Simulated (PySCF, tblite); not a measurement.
# C₄H₇N: changes of charge, electronic excitations, EPR parameters, part 4 of 4

tblite 0.8.0 and PySCF 2.14.0. Atoms count from 0. Earlier steps stand in the parts before.

### Step 29. Single point (C4H7N+ (doublet), CC(C)C#[N+]): M06-L/aug-cc-pVDZ

Geometry: PBE0-D3(BJ)/def2-SVP.

Job settings and geometry (Å):

```
{"job": {"kind": "sp", "xc": "M06-L", "basis": "aug-cc-pVDZ", "grid": 3, "scf": {"guess": "1e", "max_cycle": 100, "fallback": true}}, "charge": 1, "multiplicity": 2}
C      1.058700    -0.900449     0.183073
C      0.103381     0.243463    -0.089735
C     -1.374432    -0.044127    -0.261543
C      0.450535     1.506947     0.445793
N      0.761543     2.589557     0.816499
H      0.819625    -1.285707     1.197552
H      0.892781    -1.719592    -0.529653
H      2.114326    -0.596709     0.182683
H      0.423948     0.597951    -1.168657
H     -1.958634     0.836998    -0.559651
H     -1.527006    -0.866776    -0.973226
H     -1.754207    -0.381864     0.726653
```

The log of the run:

```text
final grid: 139032 points
cycle   1  E = -163.8775318488  dE =  3.523e+00  |g| = 4.489e+00  |ddm| = 1.322e+02
cycle   2  E = -142.4239830613  dE =  2.145e+01  |g| = 7.745e+00  |ddm| = 7.584e+01
cycle   3  E = -176.2053064859  dE = -3.378e+01  |g| = 6.006e+00  |ddm| = 5.218e+01
cycle   4  E = -191.8232060260  dE = -1.562e+01  |g| = 4.420e+00  |ddm| = 2.147e+01
cycle   5  E = -201.8001329752  dE = -9.977e+00  |g| = 3.255e+00  |ddm| = 8.883e+00
cycle   6  E = -206.3785643502  dE = -4.578e+00  |g| = 2.576e+00  |ddm| = 5.998e+00
cycle   7  E = -204.2815506312  dE =  2.097e+00  |g| = 2.582e+00  |ddm| = 6.723e+00
cycle   8  E = -210.3334683881  dE = -6.052e+00  |g| = 9.301e-01  |ddm| = 6.240e+00
cycle   9  E = -210.3942263688  dE = -6.076e-02  |g| = 1.011e+00  |ddm| = 3.724e+00
cycle  10  E = -210.3827615693  dE =  1.146e-02  |g| = 9.580e-01  |ddm| = 2.925e+00
cycle  11  E = -210.9394919056  dE = -5.567e-01  |g| = 2.375e-01  |ddm| = 2.228e+00
cycle  12  E = -210.9704597940  dE = -3.097e-02  |g| = 6.388e-02  |ddm| = 6.441e-01
cycle  13  E = -210.9720819018  dE = -1.622e-03  |g| = 4.262e-02  |ddm| = 2.719e-01
cycle  14  E = -210.9730058432  dE = -9.239e-04  |g| = 2.419e-02  |ddm| = 1.945e-01
cycle  15  E = -210.9733432429  dE = -3.374e-04  |g| = 1.332e-02  |ddm| = 1.053e-01
cycle  16  E = -210.9734604181  dE = -1.172e-04  |g| = 2.682e-03  |ddm| = 4.799e-02
cycle  17  E = -210.9734661488  dE = -5.731e-06  |g| = 1.710e-03  |ddm| = 1.357e-02
cycle  18  E = -210.9734684823  dE = -2.333e-06  |g| = 6.467e-04  |ddm| = 8.465e-03
cycle  19  E = -210.9734688490  dE = -3.667e-07  |g| = 2.748e-04  |ddm| = 2.953e-03
cycle  20  E = -210.9734688981  dE = -4.913e-08  |g| = 2.044e-04  |ddm| = 1.533e-03
cycle  21  E = -210.9734689240  dE = -2.590e-08  |g| = 4.028e-05  |ddm| = 7.159e-04
cycle  22  E = -210.9734689253  dE = -1.345e-09  |g| = 4.005e-05  |ddm| = 2.753e-04
converged SCF energy = -210.9734689253
```

Wall time 77 s (1 thread of Arm Neoverse V2, shared host).

### Step 30. Changes of charge: M06-L/aug-cc-pVDZ

This step combines the energies above: geometries from PBE0-D3(BJ)/def2-SVP, zero-point and thermal terms from PBE0-D3(BJ)/def2-SVP.

Job settings and geometry (Å):

```
{"job": {"kind": "rx", "dirs": [1], "geom": {"xc": "PBE0", "basis": "def2-SVP", "d3": "d3bj", "grid": 1}, "hess": 1, "level": {"xc": "M06-L", "basis": "aug-cc-pVDZ", "grid": 3, "scf": {"guess": "1e", "max_cycle": 100, "fallback": true}}}, "charge": 0, "multiplicity": 1}
C      1.026228    -0.853670     0.251593
C      0.142538     0.233001    -0.364263
C     -1.348994    -0.041212    -0.161806
C      0.499935     1.549695     0.170958
N      0.776878     2.583567     0.611875
H      0.861753    -0.919721     1.337560
H      0.781374    -1.829594    -0.193183
H      2.092673    -0.651312     0.078761
H      0.347136     0.279861    -1.448234
H     -1.968477     0.742187    -0.620807
H     -1.615811    -1.006248    -0.617580
H     -1.594099    -0.087604     0.909899
```

Output (the driver's rows laid out field by field):

```text
ionisation and electron attachment, M06-L/aug-cc-pVDZ // PBE0-D3(BJ)/def2-SVP

row 1
  change                  oxidation
  charge                  1
  multiplicity            2
  vertical_ev             11.235
  vertical_s2             0.755
  formula                 C4H7N
  smiles                  CC(C)C#[N+]
  kept                    yes
  pieces                  1
  point_group             Cs
  adiabatic_electronic_ev 10.8952
  adiabatic_ev            10.6866
  free_energy_ev          10.6528
  s2                      0.758
  bonds_moved             1 8 1.104 1.18; 1 3 1.466 1.416; 3 4 1.158 1.186; 0 1 1.53 1.515
  spin_on                 4 N 0.459; 8 H 0.174; 1 C 0.129
  charge_moved            4 N 0.264; 8 H 0.159; 3 C 0.142
  vertical_back_ev        10.3887
  relaxation_parent_ev    0.5065
  relaxation_ion_ev       0.3399
  reorganisation_ev       0.8464
```

It took 4.2 min on 1 thread of Arm Neoverse V2, shared host.

Energy taken up on oxidation, or given off on reduction (eV; adiabatic with zero-point energy):

| change | product | vertical | adiabatic | free energy | reorganisation | ⟨S²⟩ |
| --- | --- | --- | --- | --- | --- | --- |
| oxidation (multiplicity 2) | CC(C)C#[N+] | 11.23 | 10.69 | 10.65 | 0.85 | 0.76 |

On oxidation to multiplicity 2 charge changes most on N4 (+0.26 e), H8 (+0.16 e), C3 (+0.14 e); the spin sits on N4 (0.46), H8 (0.17), C1 (0.13); the bond C1–H8 goes from 1.104 to 1.180 Å.

### Step 31. Single point (C₄H₇N): B97-2/aug-pcseg-1

Geometry: PBE0-D3(BJ)/def2-SVP.

Settings changed since step 30:

```diff
@@ -1,2 +1,2 @@
-{"job": {"kind": "rx", "dirs": [1], "geom": {"xc": "PBE0", "basis": "def2-SVP", "d3": "d3bj", "grid": 1}, "hess": 1, "level": {"xc": "M06-L", "basis": "aug-cc-pVDZ", "grid": 3, "scf": {"guess": "1e", "max_cycle": 100, "fallback": true}}}, "charge": 0, "multiplicity": 1}
+{"job": {"kind": "sp", "xc": "B97-2", "basis": "aug-pcseg-1", "grid": 2, "scf": {"damp": 0.5}}, "charge": 0, "multiplicity": 1}
 C      1.026228    -0.853670     0.251593
```

The log of the run:

```text
damping 0.50 in the first 6 cycles
final grid: 93432 points
cycle   1  E = -211.2210634668  dE =  3.508e-01  |g| = 4.417e-01  |ddm| = 6.139e+00
cycle   2  E = -211.2515536834  dE = -3.049e-02  |g| = 3.089e-01  |ddm| = 1.287e+00
cycle   3  E = -211.2591820311  dE = -7.628e-03  |g| = 2.292e-01  |ddm| = 7.141e-01
cycle   4  E = -211.2640025675  dE = -4.821e-03  |g| = 1.852e-01  |ddm| = 6.487e-01
cycle   5  E = -211.2669837279  dE = -2.981e-03  |g| = 1.401e-01  |ddm| = 4.599e-01
cycle   6  E = -211.2431108581  dE =  2.387e-02  |g| = 3.576e-01  |ddm| = 7.497e-01
cycle   7  E = -211.1071623104  dE =  1.359e-01  |g| = 8.631e-01  |ddm| = 1.714e+00
cycle   8  E = -211.2713438639  dE = -1.642e-01  |g| = 1.025e-02  |ddm| = 1.173e+00
cycle   9  E = -211.2713676323  dE = -2.377e-05  |g| = 3.656e-03  |ddm| = 4.922e-02
cycle  10  E = -211.2713711527  dE = -3.520e-06  |g| = 9.549e-04  |ddm| = 1.278e-02
cycle  11  E = -211.2713713778  dE = -2.251e-07  |g| = 1.550e-04  |ddm| = 2.611e-03
cycle  12  E = -211.2713713829  dE = -5.094e-09  |g| = 5.160e-05  |ddm| = 3.898e-04
converged SCF energy = -211.2713713829
```

Run time: 7.3 s. Hardware: 1 thread of Arm Neoverse V2, shared host.

### Step 32. Single point (C₄H₇N+ (doublet)): B97-2/aug-pcseg-1

Geometry: PBE0-D3(BJ)/def2-SVP, that of another charge or spin state.

Settings changed since step 31:

```diff
@@ -1,2 +1,2 @@
-{"job": {"kind": "sp", "xc": "B97-2", "basis": "aug-pcseg-1", "grid": 2, "scf": {"damp": 0.5}}, "charge": 0, "multiplicity": 1}
+{"job": {"kind": "sp", "xc": "B97-2", "basis": "aug-pcseg-1", "grid": 2, "scf": {"damp": 0.5}}, "charge": 1, "multiplicity": 2}
 C      1.026228    -0.853670     0.251593
```

The log of the run:

```text
damping 0.50 in the first 6 cycles
final grid: 93432 points
cycle   1  E = -210.8045658830  dE =  7.673e-01  |g| = 2.785e-01  |ddm| = 4.357e+00
cycle   2  E = -210.8412330069  dE = -3.667e-02  |g| = 1.472e-01  |ddm| = 9.564e-01
cycle   3  E = -210.8462876477  dE = -5.055e-03  |g| = 9.382e-02  |ddm| = 3.295e-01
cycle   4  E = -210.8475551698  dE = -1.268e-03  |g| = 8.724e-02  |ddm| = 3.258e-01
cycle   5  E = -210.8481464943  dE = -5.913e-04  |g| = 7.576e-02  |ddm| = 2.576e-01
cycle   6  E = -210.8292785066  dE =  1.887e-02  |g| = 2.008e-01  |ddm| = 4.976e-01
cycle   7  E = -210.6604240702  dE =  1.689e-01  |g| = 5.983e-01  |ddm| = 1.255e+00
cycle   8  E = -210.8514528315  dE = -1.910e-01  |g| = 1.136e-02  |ddm| = 9.322e-01
cycle   9  E = -210.8514988150  dE = -4.598e-05  |g| = 1.103e-02  |ddm| = 5.734e-02
cycle  10  E = -210.8515653542  dE = -6.654e-05  |g| = 2.018e-03  |ddm| = 2.342e-02
cycle  11  E = -210.8515713537  dE = -5.999e-06  |g| = 2.327e-03  |ddm| = 1.311e-02
cycle  12  E = -210.8515773191  dE = -5.965e-06  |g| = 7.467e-04  |ddm| = 9.168e-03
cycle  13  E = -210.8515788540  dE = -1.535e-06  |g| = 4.133e-04  |ddm| = 5.710e-03
cycle  14  E = -210.8515796022  dE = -7.482e-07  |g| = 2.228e-04  |ddm| = 4.529e-03
cycle  15  E = -210.8515799756  dE = -3.734e-07  |g| = 1.421e-04  |ddm| = 3.995e-03
cycle  16  E = -210.8515800896  dE = -1.141e-07  |g| = 1.060e-04  |ddm| = 2.082e-03
cycle  17  E = -210.8515801406  dE = -5.100e-08  |g| = 5.923e-05  |ddm| = 1.809e-03
cycle  18  E = -210.8515801532  dE = -1.255e-08  |g| = 1.541e-05  |ddm| = 9.456e-04
cycle  19  E = -210.8515801537  dE = -5.666e-10  |g| = 1.026e-05  |ddm| = 1.840e-04
converged SCF energy = -210.8515801537
```

Wall time 19 s (1 thread of Arm Neoverse V2, shared host); peak memory 0.73 GiB.

### Step 33. Single point (C₄H₇N): B97-2/aug-pcseg-1

Geometry: PBE0-D3(BJ)/def2-SVP, that of another charge or spin state.

Job settings and geometry (Å):

```
{"job": {"kind": "sp", "xc": "B97-2", "basis": "aug-pcseg-1", "grid": 2, "scf": {"damp": 0.5}}, "charge": 0, "multiplicity": 1}
C      1.058700    -0.900449     0.183073
C      0.103381     0.243463    -0.089735
C     -1.374432    -0.044127    -0.261543
C      0.450535     1.506947     0.445793
N      0.761543     2.589557     0.816499
H      0.819625    -1.285707     1.197552
H      0.892781    -1.719592    -0.529653
H      2.114326    -0.596709     0.182683
H      0.423948     0.597951    -1.168657
H     -1.958634     0.836998    -0.559651
H     -1.527006    -0.866776    -0.973226
H     -1.754207    -0.381864     0.726653
```

The log of the run:

```text
damping 0.50 in the first 6 cycles
final grid: 93432 points
cycle   1  E = -211.1992144860  dE =  3.721e-01  |g| = 4.412e-01  |ddm| = 7.225e+00
cycle   2  E = -211.2253836994  dE = -2.617e-02  |g| = 3.461e-01  |ddm| = 1.677e+00
cycle   3  E = -211.2322946669  dE = -6.911e-03  |g| = 2.803e-01  |ddm| = 9.775e-01
cycle   4  E = -211.2375480184  dE = -5.253e-03  |g| = 2.443e-01  |ddm| = 9.932e-01
cycle   5  E = -211.2414831558  dE = -3.935e-03  |g| = 2.012e-01  |ddm| = 7.560e-01
cycle   6  E = -211.1854756530  dE =  5.601e-02  |g| = 5.379e-01  |ddm| = 1.320e+00
cycle   7  E = -210.8723595224  dE =  3.131e-01  |g| = 1.292e+00  |ddm| = 3.117e+00
cycle   8  E = -211.2504259326  dE = -3.781e-01  |g| = 2.470e-02  |ddm| = 2.194e+00
cycle   9  E = -211.2505627085  dE = -1.368e-04  |g| = 9.004e-03  |ddm| = 1.307e-01
cycle  10  E = -211.2505834915  dE = -2.078e-05  |g| = 2.403e-03  |ddm| = 3.698e-02
cycle  11  E = -211.2505849575  dE = -1.466e-06  |g| = 4.262e-04  |ddm| = 6.852e-03
cycle  12  E = -211.2505849985  dE = -4.101e-08  |g| = 1.293e-04  |ddm| = 1.129e-03
cycle  13  E = -211.2505850028  dE = -4.313e-09  |g| = 2.365e-05  |ddm| = 4.461e-04
converged SCF energy = -211.2505850028
```

Run time: 7.8 s. Hardware: 1 thread of Arm Neoverse V2, shared host.

### Step 34. Single point (C4H7N+ (doublet), CC(C)C#[N+]): B97-2/aug-pcseg-1

Geometry: PBE0-D3(BJ)/def2-SVP.

Settings changed since step 33:

```diff
@@ -1,2 +1,2 @@
-{"job": {"kind": "sp", "xc": "B97-2", "basis": "aug-pcseg-1", "grid": 2, "scf": {"damp": 0.5}}, "charge": 0, "multiplicity": 1}
+{"job": {"kind": "sp", "xc": "B97-2", "basis": "aug-pcseg-1", "grid": 2, "scf": {"damp": 0.5}}, "charge": 1, "multiplicity": 2}
 C      1.058700    -0.900449     0.183073
```

The log of the run:

```text
damping 0.50 in the first 6 cycles
final grid: 93432 points
cycle   1  E = -210.8091750969  dE =  7.622e-01  |g| = 2.941e-01  |ddm| = 5.090e+00
cycle   2  E = -210.8410880432  dE = -3.191e-02  |g| = 2.162e-01  |ddm| = 1.390e+00
cycle   3  E = -210.8449240790  dE = -3.836e-03  |g| = 1.821e-01  |ddm| = 5.855e-01
cycle   4  E = -210.8482845142  dE = -3.360e-03  |g| = 1.704e-01  |ddm| = 6.011e-01
cycle   5  E = -210.8514583201  dE = -3.174e-03  |g| = 1.492e-01  |ddm| = 5.078e-01
cycle   6  E = -210.7883058230  dE =  6.315e-02  |g| = 3.786e-01  |ddm| = 9.118e-01
cycle   7  E = -210.3123864254  dE =  4.759e-01  |g| = 1.053e+00  |ddm| = 2.098e+00
cycle   8  E = -210.8624501099  dE = -5.501e-01  |g| = 2.971e-02  |ddm| = 1.460e+00
cycle   9  E = -210.8628911266  dE = -4.410e-04  |g| = 1.914e-02  |ddm| = 1.330e-01
cycle  10  E = -210.8630862979  dE = -1.952e-04  |g| = 4.285e-03  |ddm| = 4.886e-02
cycle  11  E = -210.8631098476  dE = -2.355e-05  |g| = 3.378e-03  |ddm| = 2.014e-02
cycle  12  E = -210.8631216581  dE = -1.181e-05  |g| = 1.242e-03  |ddm| = 1.545e-02
cycle  13  E = -210.8631247470  dE = -3.089e-06  |g| = 5.364e-04  |ddm| = 7.093e-03
cycle  14  E = -210.8631252135  dE = -4.665e-07  |g| = 2.412e-04  |ddm| = 2.509e-03
cycle  15  E = -210.8631253547  dE = -1.412e-07  |g| = 7.403e-05  |ddm| = 1.743e-03
cycle  16  E = -210.8631253670  dE = -1.226e-08  |g| = 3.332e-05  |ddm| = 6.048e-04
cycle  17  E = -210.8631253680  dE = -1.052e-09  |g| = 1.370e-05  |ddm| = 1.614e-04
converged SCF energy = -210.8631253680
```

It took 18 s on 1 thread of Arm Neoverse V2, shared host; peak memory 0.73 GiB.

### Step 35. Single point (C4H7N): B97-2/aug-pcseg-1 in tetrahydrofuran

Geometry: PBE0-D3(BJ)/def2-SVP.

Job settings and geometry (Å):

```
{"job": {"kind": "sp", "xc": "B97-2", "basis": "aug-pcseg-1", "grid": 2, "solvent": "tetrahydrofuran", "scf": {"damp": 0.5}}, "charge": 0, "multiplicity": 1}
C      1.026228    -0.853670     0.251593
C      0.142538     0.233001    -0.364263
C     -1.348994    -0.041212    -0.161806
C      0.499935     1.549695     0.170958
N      0.776878     2.583567     0.611875
H      0.861753    -0.919721     1.337560
H      0.781374    -1.829594    -0.193183
H      2.092673    -0.651312     0.078761
H      0.347136     0.279861    -1.448234
H     -1.968477     0.742187    -0.620807
H     -1.615811    -1.006248    -0.617580
H     -1.594099    -0.087604     0.909899
```

The log of the run:

```text
damping 0.50 in the first 6 cycles
final grid: 93432 points
cycle   1  E = -211.2362618176  dE =  3.359e-01  |g| = 4.199e-01  |ddm| = 6.147e+00
cycle   2  E = -211.2674524163  dE = -3.119e-02  |g| = 2.421e-01  |ddm| = 1.171e+00
cycle   3  E = -211.2741146764  dE = -6.662e-03  |g| = 1.572e-01  |ddm| = 5.129e-01
cycle   4  E = -211.2772619125  dE = -3.147e-03  |g| = 1.098e-01  |ddm| = 5.003e-01
cycle   5  E = -211.2786973407  dE = -1.435e-03  |g| = 7.136e-02  |ddm| = 2.518e-01
cycle   6  E = -211.2737036392  dE =  4.994e-03  |g| = 1.673e-01  |ddm| = 4.171e-01
cycle   7  E = -211.2478262515  dE =  2.588e-02  |g| = 3.832e-01  |ddm| = 8.417e-01
cycle   8  E = -211.2798446489  dE = -3.202e-02  |g| = 2.415e-03  |ddm| = 5.726e-01
cycle   9  E = -211.2798459362  dE = -1.287e-06  |g| = 9.120e-04  |ddm| = 1.242e-02
cycle  10  E = -211.2798461725  dE = -2.364e-07  |g| = 1.550e-04  |ddm| = 2.740e-03
cycle  11  E = -211.2798461778  dE = -5.276e-09  |g| = 3.415e-05  |ddm| = 4.016e-04
converged SCF energy = -211.2798461778
```

Wall time 7.2 s (1 thread of Arm Neoverse V2, shared host); peak memory 0.74 GiB.

### Step 36. Single point (C4H7N+ (doublet), CC(C)C#[N+]): B97-2/aug-pcseg-1 in tetrahydrofuran

Geometry: PBE0-D3(BJ)/def2-SVP.

Job settings and geometry (Å):

```
{"job": {"kind": "sp", "xc": "B97-2", "basis": "aug-pcseg-1", "grid": 2, "solvent": "tetrahydrofuran", "scf": {"damp": 0.5}}, "charge": 1, "multiplicity": 2}
C      1.058700    -0.900449     0.183073
C      0.103381     0.243463    -0.089735
C     -1.374432    -0.044127    -0.261543
C      0.450535     1.506947     0.445793
N      0.761543     2.589557     0.816499
H      0.819625    -1.285707     1.197552
H      0.892781    -1.719592    -0.529653
H      2.114326    -0.596709     0.182683
H      0.423948     0.597951    -1.168657
H     -1.958634     0.836998    -0.559651
H     -1.527006    -0.866776    -0.973226
H     -1.754207    -0.381864     0.726653
```

The log of the run:

```text
damping 0.50 in the first 6 cycles
final grid: 93432 points
cycle   1  E = -210.9098007455  dE =  6.618e-01  |g| = 2.636e-01  |ddm| = 5.114e+00
cycle   2  E = -210.9389776625  dE = -2.918e-02  |g| = 1.590e-01  |ddm| = 1.173e+00
cycle   3  E = -210.9443150726  dE = -5.337e-03  |g| = 1.112e-01  |ddm| = 4.294e-01
cycle   4  E = -210.9472310508  dE = -2.916e-03  |g| = 8.871e-02  |ddm| = 4.178e-01
cycle   5  E = -210.9489967670  dE = -1.766e-03  |g| = 6.362e-02  |ddm| = 2.467e-01
cycle   6  E = -210.9398113738  dE =  9.185e-03  |g| = 1.530e-01  |ddm| = 4.208e-01
cycle   7  E = -210.8822590165  dE =  5.755e-02  |g| = 3.830e-01  |ddm| = 9.119e-01
cycle   8  E = -210.9511297470  dE = -6.887e-02  |g| = 4.427e-03  |ddm| = 6.315e-01
cycle   9  E = -210.9511534871  dE = -2.374e-05  |g| = 2.542e-03  |ddm| = 2.594e-02
cycle  10  E = -210.9511612457  dE = -7.759e-06  |g| = 1.623e-03  |ddm| = 1.111e-02
cycle  11  E = -210.9511656923  dE = -4.447e-06  |g| = 6.793e-04  |ddm| = 9.193e-03
cycle  12  E = -210.9511665058  dE = -8.136e-07  |g| = 3.419e-04  |ddm| = 4.261e-03
cycle  13  E = -210.9511666356  dE = -1.298e-07  |g| = 1.276e-04  |ddm| = 1.586e-03
cycle  14  E = -210.9511666559  dE = -2.030e-08  |g| = 6.036e-05  |ddm| = 5.556e-04
cycle  15  E = -210.9511666620  dE = -6.076e-09  |g| = 1.657e-05  |ddm| = 3.837e-04
converged SCF energy = -210.9511666620
```

It took 16 s on 1 thread of Arm Neoverse V2, shared host; peak memory 0.74 GiB.

### Step 37. Changes of charge: B97-2/aug-pcseg-1

This step combines the energies above: geometries from PBE0-D3(BJ)/def2-SVP, zero-point and thermal terms from PBE0-D3(BJ)/def2-SVP.

Job settings and geometry (Å):

```
{"job": {"kind": "rx", "dirs": [1], "geom": {"xc": "PBE0", "basis": "def2-SVP", "d3": "d3bj", "grid": 1}, "hess": 1, "level": {"xc": "B97-2", "basis": "aug-pcseg-1", "scf": {"damp": 0.5}, "solvents": ["tetrahydrofuran"]}}, "charge": 0, "multiplicity": 1}
C      1.026228    -0.853670     0.251593
C      0.142538     0.233001    -0.364263
C     -1.348994    -0.041212    -0.161806
C      0.499935     1.549695     0.170958
N      0.776878     2.583567     0.611875
H      0.861753    -0.919721     1.337560
H      0.781374    -1.829594    -0.193183
H      2.092673    -0.651312     0.078761
H      0.347136     0.279861    -1.448234
H     -1.968477     0.742187    -0.620807
H     -1.615811    -1.006248    -0.617580
H     -1.594099    -0.087604     0.909899
```

Output (the driver's rows laid out field by field):

```text
ionisation and electron attachment, B97-2/aug-pcseg-1 // PBE0-D3(BJ)/def2-SVP

row 1
  change                  oxidation
  charge                  1
  multiplicity            2
  vertical_ev             11.4231
  vertical_s2             0.756
  formula                 C4H7N
  smiles                  CC(C)C#[N+]
  kept                    yes
  pieces                  1
  point_group             Cs
  adiabatic_electronic_ev 11.1089
  adiabatic_ev            10.9004
  free_energy_ev          10.8666
  s2                      0.761
  bonds_moved             1 8 1.104 1.18; 1 3 1.466 1.416; 3 4 1.158 1.186; 0 1 1.53 1.515
  spin_on                 4 N 0.495; 8 H 0.169; 1 C 0.143
  charge_moved            4 N 0.276; 8 H 0.157; 3 C 0.153
  vertical_back_ev        10.5433
  relaxation_parent_ev    0.5656
  relaxation_ion_ev       0.3142
  reorganisation_ev       0.8798
  solution                solvent tetrahydrofuran, absolute_potential_v 8.7015, solvation_parent_kj -22.25, solvation_ion_kj -231.15
```

Run time: 76 s. Hardware: 1 thread of Arm Neoverse V2, shared host; peak memory 0.74 GiB.

Energy taken up on oxidation, or given off on reduction (eV; adiabatic with zero-point energy):

| change | product | vertical | adiabatic | free energy | reorganisation | ⟨S²⟩ |
| --- | --- | --- | --- | --- | --- | --- |
| oxidation (multiplicity 2) | CC(C)C#[N+] | 11.42 | 10.90 | 10.87 | 0.88 | 0.76 |

On oxidation to multiplicity 2 charge changes most on N4 (+0.28 e), H8 (+0.16 e), C3 (+0.15 e); the spin sits on N4 (0.49), H8 (0.17), C1 (0.14); the bond C1–H8 goes from 1.104 to 1.180 Å; the absolute potential is 8.70 V in tetrahydrofuran.

### Step 38. Outcome

The summary covers parts 1 to 4.

| quantity | value |
| --- | --- |
| strongest single infrared mode (GFN2-xTB) | 2412 cm⁻¹, 175 km/mol |
| zero-point energy (GFN2-xTB) | 63.4 kcal/mol |
| point group | Cs |
| rotational constants (main isotopes) | 7.96, 3.97, 2.90 GHz |
| surface potential, least and greatest | -1.88 V and 1.23 V |
| ionisation energy (wB97X-D3(BJ)/ma-def2-TZVP) | vertical 11.78 eV, adiabatic 11.30 eV |
| lowest singlet (CAM-B3LYP/def2-SVPD) | 7.67 eV (162 nm), f = 0.000 |
| brightest single state of those computed | state 5, 8.92 eV, f = 0.039 |
| ionisation energy (M06-L/aug-cc-pVDZ) | vertical 11.23 eV, adiabatic 10.69 eV |
| ionisation energy (B97-2/aug-pcseg-1) | vertical 11.42 eV, adiabatic 10.90 eV |

All 30 modes are real, so the xTB geometry is a minimum. The strongest single mode, at 2412 cm⁻¹, moves mainly C3 and N4. GFN2-xTB is a fitted tight-binding method: band positions and strengths are rough. Its intensities can rank the bands wrongly. Relaxing lowered the energy by 0.042 eV in 2 steps; the close pair that moved most is C1–C3, from 1.446 to 1.466 Å (PBE0/def2-SVP). At wB97X-D3(BJ)/ma-def2-TZVP, relaxation with the zero-point term after oxidation moves the energy taken up from 11.78 eV (vertical) to 11.30 eV (adiabatic, with zero-point energy). The lowest singlet, at 7.67 eV, is HOMO−1→LUMO+2 0.21, HOMO→LUMO+4 0.20 and is dark; of the 6 states computed, the strongest absorption comes from state 5 at 8.92 eV.
